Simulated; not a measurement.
Basis-set series for C₂H₂ClFO, SMILES `FC1(Cl)CO1`. Total charge 0; spin multiplicity 1. All single points use the PBE0-D4/def2-TZVP geometry.

Z-matrix (Å, degrees):
```
C
Cl 1 1.745
C 1 1.446 2 122.8
F 1 1.338 2 110.0 3 151.1
O 1 1.356 2 117.8 3 -73.5
H 3 1.085 1 118.6 2 151.9
H 3 1.085 1 119.8 2 -5.4
```

```csv
functional,basis,functions,energy (Eh),HOMO (eV),LUMO (eV)
PBE0-D4,def2-SVP,84,-711.88703,-8.80,1.22
PBE0-D4,def2-QZVPP,358,-712.37147,-8.97,0.29
ωB97M-V,def2-SVP,84,-712.19757,-11.08,3.55
ωB97M-V,def2-QZVPP,358,-712.68620,-11.28,1.98
```

Problem. Give the rows for def2-TZVPP. (An estimate is asked.)

Solution. Computed: 
```csv
functional,basis,functions,energy (Eh),HOMO (eV),LUMO (eV)
PBE0-D4,def2-TZVPP,194,-712.34477,-8.93,0.53
ωB97M-V,def2-TZVPP,194,-712.66086,-11.23,2.71
```

Positive LUMOs are unbound and depend on the basis.

Wall-clock times of runs on this molecule (7 atoms): PBE0-D4/def2-SVP single point, 1.2 s; PBE0-D4/def2-TZVP vibrational analysis, 2 min. They ran on 2 threads of Arm Neoverse V1. The hosts were shared, so the times are rough. The program was a development build.
